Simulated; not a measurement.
Reaction (ligand exchange at a P–S bond): `OCSP` + `CNC` → `CN(C)P` + `OCS`

Computed with an electronic-structure code on PBE0-D4/def2-TZVP structures; ΔE is electronic, products minus reactants. CCSD(T)/CBS is the MP2 limit (def2-TZVPP, def2-QZVPP) plus CCSD(T) − MP2 in def2-TZVPP, frozen cores. Functionals use def2-TZVPP. B3LYP here is the variant with VWN-RPA as its local correlation; programs differ in this. Each species was taken in one conformer, which may not be the lowest.

`OCSP`:

Z-matrix (Å, degrees):
```
C
S 1 1.829
O 1 1.387 2 115.4
H 1 1.091 2 104.6 3 -117.6
H 1 1.095 2 107.3 3 126.4
P 2 2.093 1 103.9 3 -69.3
H 3 0.962 1 108.6 2 67.3
H 6 1.425 2 100.3 1 51.7
H 6 1.424 2 99.3 1 -44.0
```

`CNC`:

Z-matrix (Å, degrees):
```
C
N 1 1.445
H 1 1.094 2 109.4
H 1 1.092 2 110.0 3 117.9
H 1 1.104 2 114.0 3 -120.2
C 2 1.445 1 112.8 3 65.3
H 2 1.011 1 109.8 3 -171.9
H 6 1.104 2 114.0 1 54.9
H 6 1.094 2 109.4 1 -65.3
H 6 1.092 2 110.0 1 176.8
```

`CN(C)P`:

```xyz
12

C    -1.270   -0.580    0.480
N    -0.275    0.226   -0.194
C     0.813   -0.544   -0.745
P     0.039    1.745    0.502
H    -0.861   -1.145    1.333
H    -1.698   -1.302   -0.222
H    -2.076    0.056    0.849
H     0.419   -1.358   -1.363
H     1.454   -0.989    0.034
H     1.438    0.090   -1.376
H     1.230    1.501    1.272
H     0.786    2.300   -0.572
```

`OCS`:

```xyz
7

O    -0.843    0.887    0.215
C     0.034   -0.207    0.302
S     1.535    0.114   -0.625
H    -1.650    0.663    0.689
H     0.378   -0.380    1.329
H    -0.429   -1.127   -0.068
H     0.975    0.050   -1.843
```

CCSD(T)/CBS gives +0.35 eV.

(1) Another level gave +0.31 eV. Which?
A. revPBE/def2-TZVPP
B. B3LYP-D4/def2-TZVPP
C. CCSD(T)/def2-TZVPP
D. r2SCANh/def2-TZVPP

Largest T1 diagnostic among the species: 0.013.

Answers

(1) C. CCSD(T)/def2-TZVPP 0.31, r2SCANh 0.42, revPBE 0.49, B3LYP-D4 0.36 eV.

From BLYP to BHLYP (50 % exact exchange), in def2-TZVPP and without D4, ΔE moves by −0.10 eV. In def2-TZVPP, CCSD(T) changes the Hartree–Fock value by +0.04 eV (the triples alone add +0.02 eV) and MP2 changes it by +0.04 eV. Leaving LDA and LC-ωPBE aside and taking each functional with its dispersion term where it has one, the values, not all of them listed here, spread over 0.17 eV, from CAM-B3LYP-D4 to PBE-D4. LDA lies −0.08 eV from PBE without D4.

CCSD(T)/CBS has its own doubt, a few kJ/mol and more with outer-core shells, so smaller differences from it don't rank the levels.

Wall times of runs on species here (7 to 12 atoms): PBE-D4/def2-TZVPP single point (4 runs), 1.1 to 6 s each; LC-wPBE/def2-TZVPP single point (3 runs), 1.2 to 6 s each; CAM-B3LYP-D4/def2-TZVPP single point (4 runs), 1.4 to 7.5 s each; PBE0-D4/def2-TZVP relaxation (4 runs), 11 to 86 s each; MP2/def2-QZVPP single point (4 runs), 7.5 to 42 s each; PBE0-D4/def2-TZVP vibrational analysis (4 runs), 35 s to 4.5 min each. They ran on 2 to 4 threads of various Arm Neoverse and Intel Xeon processors (where recorded). Some hosts were shared, so the times are rough. The program was a development build.
